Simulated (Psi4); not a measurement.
# PH (SMILES [PH]) at UM06-L/cc-pVTZ

What is the vertical ionisation energy of PH at UM06-L/cc-pVTZ? 

The results are computed with Psi4 1.11.

2 further runs of the same task are left out: 1 that didn't finish, 1 set aside as unsound or not needed.

## (1) Starting point

PH has 2 atoms, charge 0, and is taken as a triplet. As SMILES, `[PH]`. Geometry: relaxed at PBE0-D4/def2-TZVP.

Bond lengths: P1–H2 1.428 Å.

## (2) The energy at UM06-L/cc-pVTZ

job.inp

```
memory 1600 MB

molecule {
  0 3
  P      0.00000000     0.00000000    -0.02760890
  H      0.00000000     0.00000000     2.67146803
  units bohr
  symmetry c1
  no_reorient
  no_com
}

set reference uks
set puream true
set e_convergence 1e-09
set d_convergence 1e-08
set scf_type pk
set dft_radial_points 99
set dft_spherical_points 590
set maxiter 100

energy_value, wavefunction = energy("m06-l/cc-pVTZ", return_wfn=True)
oeprop(wavefunction, "DIPOLE", "QUADRUPOLE", "MULLIKEN_CHARGES")
```

Command:

```
$ psi4 -i job.inp -o job.out -n 1
```

job.out:

```text
[...]
  Running in c1 symmetry.
[...]
  Nuclear repulsion =    5.557455526100917
[...]
  Multiplicity = 3
[...]
  Nalpha       = 9
  Nbeta        = 7
[...]
    Number of basis functions: 48
[...]
   @UKS iter   1:  -341.85824522981613   -3.15457e-01   5.13436e-03 DIIS/ADIIS
[...]
   @UKS iter  10:  -341.88160281513592   -1.25056e-12   5.70655e-09 DIIS
[...]
   @S^2 Observed:                2.009846458E+00
[...]
    Orbital Energies [Eh]
    ---------------------
    Alpha Occupied:
       1A    -76.793200     2A     -6.533396     3A     -4.647688
       4A     -4.647688     5A     -4.640905     6A     -0.593216
       7A     -0.325293     8A     -0.231297     9A     -0.231297
    Alpha Virtual:
      10A      0.020109    11A      0.183023    12A      0.225608
      13A      0.225608    14A      0.235197    15A      0.235197
      16A      0.278805    17A      0.279985    18A      0.279985
      19A      0.393332    20A      0.553941    21A      0.806360
      22A      0.806360    23A      1.050388    24A      1.236579
      25A      1.236581    26A      1.241718    27A      1.241718
[...]
  @UKS Final Energy:  -341.88160281513592
   => Energetics <=
    Nuclear Repulsion Energy =              5.5574555261009166
    One-Electron Energy =                -483.3502996692474198
    Two-Electron Energy =                 159.4719316430358731
    DFT Exchange-Correlation Energy =     -23.5606903150252620
    Empirical Dispersion Energy =           0.0000000000000000
    VV10 Nonlocal Energy =                  0.0000000000000000
    Total Energy =                       -341.8816028151359205
[...]
 Multipole Moments:
 ------------------------------------------------------------------------------------
     Multipole            Electronic (a.u.)      Nuclear  (a.u.)        Total (a.u.)
 ------------------------------------------------------------------------------------
 L = 1.  Multiply by 2.5417464519 to convert [e a0] to [Debye]
 Dipole X            :         -0.0000000            0.0000000           -0.0000000
 Dipole Y            :         -0.0000000            0.0000000           -0.0000000
 Dipole Z            :         -2.0643456            2.2573345            0.1929889
 Magnitude           :                                                    0.1929889
 L = 2.  Multiply by 1.3450342976 to convert [e a0^2] to [Debye ang]
 Quadrupole XX       :        -10.4410361            0.0000000          -10.4410361
 Quadrupole XY       :          0.0000000            0.0000000            0.0000000
[...]
  Mulliken Charges: (a.u.)
   Center  Symbol    Alpha    Beta     Spin     Total
       1     P     8.58221  6.51667  2.06553 -0.09888
       2     H     0.41779  0.48333 -0.06553  0.09888
   Total alpha =  9.00000, Total beta =  7.00000, Total charge = -0.00000
    Psi4 run time: 0:00:05.36
```

It took 6.6 s on 1 thread of Intel Xeon Platinum 8488C (Sapphire Rapids), shared host; peak memory 0.79 GiB.

## (3) The doublet cation: energy and gradient at UM06-L/cc-pVTZ

job.dat

```
memory 1600 mb

molecule {
  1 2
  P
  H 1 1.42829
  units angstrom
  symmetry c1
  no_reorient
  no_com
}

set {
  basis cc-pVTZ
  reference uks
  puream true
  e_convergence 1e-09
  d_convergence 1e-08
  scf_type pk
  dft_radial_points 99
  dft_spherical_points 590
  maxiter 100
}

result, w = gradient("m06-l", return_wfn=True)
oeprop(w, "QUADRUPOLE", "MULLIKEN_CHARGES", "DIPOLE")
print_variables()
```

Command:

```
$ psi4 -n 1 job.dat job.out
```

job.out (excerpt; [...] marks lines left out):

```text
[...]
  Running in c1 symmetry.
[...]
  Nuclear repulsion =    5.557455530774563
[...]
  Multiplicity = 2
[...]
  Nalpha       = 8
  Nbeta        = 7
[...]
    Number of basis functions: 48
[...]
   @UKS iter   1:  -341.49292852836692    4.98598e-02   3.73021e-03 ADIIS/DIIS
[...]
   @UKS iter  11:  -341.50629139981402   -1.19371e-12   6.79388e-09 DIIS
[...]
   @S^2 Observed:                7.560091314E-01
[...]
  @UKS Final Energy:  -341.50629139981402
   => Energetics <=
    Nuclear Repulsion Energy =              5.5574555307745630
    One-Electron Energy =                -477.4890546911267393
    Two-Electron Energy =                 153.6880555794499799
    DFT Exchange-Correlation Energy =     -23.2627478189118833
    Empirical Dispersion Energy =           0.0000000000000000
    VV10 Nonlocal Energy =                  0.0000000000000000
    Total Energy =                       -341.5062913998140175
[...]
  -Total Gradient:
     Atom            X                  Y                   Z
    ------   -----------------  -----------------  -----------------
       1       -0.000000000001    -0.000000000000     0.001189699233
       2       -0.000000000000     0.000000000000    -0.001212452684
[...]
 Multipole Moments:
 ------------------------------------------------------------------------------------
     Multipole            Electronic (a.u.)      Nuclear  (a.u.)        Total (a.u.)
 ------------------------------------------------------------------------------------
 L = 1.  Multiply by 2.5417464519 to convert [e a0] to [Debye]
 Dipole X            :          0.0000000            0.0000000            0.0000000
 Dipole Y            :          0.0000000            0.0000000            0.0000000
 Dipole Z            :         -1.0252610            1.3381952            0.3129342
 Magnitude           :                                                    0.3129342
 L = 2.  Multiply by 1.3450342976 to convert [e a0^2] to [Debye ang]
 Quadrupole XX       :         -7.6860349            0.0000000           -7.6860349
 Quadrupole XY       :          0.8084501            0.0000000            0.8084501
[...]
  Mulliken Charges: (a.u.)
   Center  Symbol    Alpha    Beta     Spin     Total
[...]
```

Run time: 9 s. Hardware: 1 thread of Intel Xeon Platinum 8488C (Sapphire Rapids), shared host; peak memory 0.79 GiB.

## (4) Outcome

At UM06-L/cc-pVTZ:

| quantity | value |
| --- | --- |
| triplet PH: total energy | -341.88160 Eh |
| triplet PH: dipole moment | 0.49 D |
| triplet PH: HOMO energy (highest over α and β) | -6.29 eV |
| triplet PH: LUMO energy (lowest over α and β) | -3.84 eV |
| triplet PH: ⟨S²⟩ | 2.010 |
| doublet cation: total energy | -341.50629 Eh |
| doublet cation: HOMO energy (highest over α and β) | -14.66 eV |
| doublet cation: LUMO energy (lowest over α and β) | -13.87 eV |
| doublet cation: ⟨S²⟩ | 0.756 |
| doublet cation: largest force on an atom | 0.062 eV/Å |
| vertical ionisation energy (to the doublet cation) | 10.213 eV |

What this shows: The vertical ionisation energy comes to 10.21 eV (236 kcal/mol).
